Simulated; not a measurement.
## Interaction energy ladder

The pair of CO (SMILES [C-]#[O+], atoms 1–2) and CS2 (SMILES S=C=S, atoms 3–5), both closed shells, in one local arrangement (a lower one may exist), relaxed at PBE0-D4/def2-TZVP:

```
5
angstrom
C -0.3257 0.4797 -2.2225
O 0.2399 -0.4809 -2.0815
S 0.8151 -1.3295 1.5273
C 0.0287 0.0004 1.4393
S -0.7579 1.3304 1.3375
```

Program: an electronic-structure code. Basis: def2-TZVPPD, with def2-QZVPPD for the basis limit. Cores are frozen in the correlated methods. B3LYP uses VWN-RPA correlation. Extrapolation: Hartree–Fock as exp(−7.88 √X), correlation as X^−2.97. Interaction energies count from these two fragments, frozen as in the pair, with the counterpoise correction; negative means bound.

Q: What is the interaction energy by CCSD(T) at an estimated basis limit (MP2 extrapolated from triple and quadruple zeta, plus CCSD(T) − MP2 in triple zeta)? (Judge from chemistry; the value comes from the calculation.)

A: By the calculation: -0.94 kcal/mol. Hartree–Fock alone gives 0.79 kcal/mol at the basis limit, so without correlation the pair would not bind at this distance. It counts from the two fragments frozen as in the pair.

The same quantity by other methods in triple zeta, and each one's difference from that estimate:
```
   method  E_int (kcal/mol)  difference
   PBE-D4             -1.29       -0.35
revPBE-D4             -1.20       -0.26
  BLYP-D4             -1.08       -0.15
r2SCAN-D4             -0.90        0.04
   B97M-V             -0.89        0.05
  PBE0-D4             -1.12       -0.19
 B3LYP-D4             -1.11       -0.17
 HSE06-D4             -1.12       -0.18
  wB97X-V             -0.91        0.03
  wB97M-V             -0.86        0.07
   B2PLYP             -0.12        0.82
       HF              0.79        1.73
      MP2             -1.00       -0.06
     CCSD             -0.43        0.51
  CCSD(T)             -0.71        0.23
```
Differences are method less estimate.

Q: Which atoms make the shortest contact between the fragments?

A: O2 and C4, 3.56 Å apart.

Basis-set superposition shift (counterpoise-corrected less uncorrected): CCSD(T) 0.34; MP2 0.33; HF 0.02; PBE0-D4 0.03; wB97M-V 0.03 kcal/mol.

No T1 diagnostic of these runs exceeds 0.021.

For scale, one of the runs: CCSD(T)/def2-TZVPPD, 216 basis functions, launched by `dft run in.yaml --threads 4 --pin off --events-out ev --progress --plain --max-ram 9574MiB`. Time: 30 s of wall clock on 4 CPU threads of an Intel Xeon Platinum 8488C; the host was shared. Peak host memory: 3.1 GiB.
